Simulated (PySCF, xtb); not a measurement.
acetic acid (C₂H₄O₂), SMILES C(C)(O)=O.

GFN2-xTB in xtb at its own geometry gives an orbital gap of 5.21 eV and a dipole moment of 2.03 D.

Geometry optimised at PBE0-D3(BJ)/def2-SVP. Other conformers were not sampled.

Question: What does PySCF with PBE/def2-TZVPD give? (Estimate from the structure and the level; the computed values follow.)

Answer: gap 5.44 eV (levels -6.50 and -1.06 eV), dipole 1.74 D.
